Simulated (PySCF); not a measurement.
Telling isomers of C3H3F3 apart by NMR

PySCF 2.14 calculation with geometry from GFN2-xTB, PBE0/pcSseg-1 with gauge-including orbitals and B3LYP/pcJ-1 coupling constants; relativity neglected, one averaged value for each set of equivalent atoms, one computed conformer, no solvent model.

References, each an isolated molecule treated in the same way: 1H and 13C vs TMS. Multiplet labels drop J under 1 Hz and among equivalent protons, and merge close values. Unscaled 3J(H,H) run several per cent high. Vicinal couplings that depend on rotamer populations or ring flexing (ring, CH–CH, X–H and H–F types) are those of the one conformer. One-bond C–F couplings are unscaled and too large by tens of Hz. Shifts are as computed. Against solution values, carbons near 30 ppm lie about +3 ppm off and those near 130 ppm about +5 ppm. Of 1211 compounds with measured shifts, 218 miss one by over three times the rms of a fit or turn the order of signals round; such compounds aren't used in these exercises.

(1) Tabulate the signals of `F/C=C\C(F)F`, `F/C=C(/F)CF`, `FCC=C(F)F`, `F/C=C(\F)CF` and their relative energies.

(2) What is the quickest way to tell F/C=C(/F)CF from FCC=C(F)F?

(3) What is the quickest way to tell F/C=C\C(F)F from F/C=C(/F)CF?

(4) What is the quickest way to tell F/C=C\C(F)F from F/C=C(\F)CF?

Results:

(1) 
```json
{"SMILES": "F/C=C\\C(F)F", "carbon types": "3×CH", "δC": "163.2, 115.2, 115.2", "δH": "7.04 (td, 1H), 6.99 (dd, 1H), 5.45 (m, 1H)", "E rel. (kcal/mol)": "0.0"}
{"SMILES": "F/C=C(/F)CF", "carbon types": "1×C 1×CH 1×CH2", "δC": "163.1, 153.9, 78.8", "δH": "7.62 (ddd, 1H), 5.49 (ddd, 2H)", "E rel. (kcal/mol)": "12.8"}
{"SMILES": "FCC=C(F)F", "carbon types": "1×C 1×CH 1×CH2", "δC": "169.2, 84.3, 79.3", "δH": "5.42 (ddt, 2H), 4.82 (ddt, 1H)", "E rel. (kcal/mol)": "3.9"}
{"SMILES": "F/C=C(\\F)CF", "carbon types": "1×C 1×CH 1×CH2", "δC": "152.8, 142.8, 81.0", "δH": "6.77 (m, 1H), 5.38 (m, 2H)", "E rel. (kcal/mol)": "12.6"}
```

Energies are electronic energies at PBE0/pcSseg-1 on these geometries, without zero-point or thermal terms, each for the one conformer computed, which needn't be the lowest.

(2) Both give the same number of carbon signals, with the same numbers of each carbon type, so the positions decide. The first has an alkene CH at 153.9 ppm, the second an alkene CH at 84.3 ppm. Their most deshielded carbons lie at 163.1 and 169.2 ppm. In the proton spectra the most deshielded non-exchanging signals are 7.62 (ddd, J = 82.3, 7.1, 2.2 Hz, 1H) and 5.42 (ddt, J = 52.3, 7.2, 3.4 Hz, 2H).

(3) Both give the same number of carbon signals, but DEPT or the intensities differ. The first has an allylic sp3 CH bonded to 2 F at 115.2 ppm, the second a fully substituted alkene carbon (C) at 163.1 ppm. Their most deshielded carbons lie at 163.2 and 163.1 ppm. In the proton spectra the most deshielded non-exchanging signals are 7.04 (td, J = 60.8, 8.7 Hz, 1H) and 7.62 (ddd, J = 82.3, 7.1, 2.2 Hz, 1H).

(4) Both give the same number of carbon signals, but DEPT or the intensities differ. The first has an allylic sp3 CH bonded to 2 F at 115.2 ppm, the second a fully substituted alkene carbon (C) at 152.8 ppm. Their most deshielded carbons lie at 163.2 and 152.8 ppm.

Wall time of the runs with 9 atoms in the input: PBE0/pcSseg-1 NMR shielding (4 runs), 9.9 to 45 s each; B3LYP/pcJ-1 indirect spin-spin coupling (4 runs), 55 s to 2.2 min each. They ran on one thread of various Arm Neoverse and Intel Xeon processors. The times give a sense of scale, and aren't a controlled comparison. The hosts were shared with other jobs.
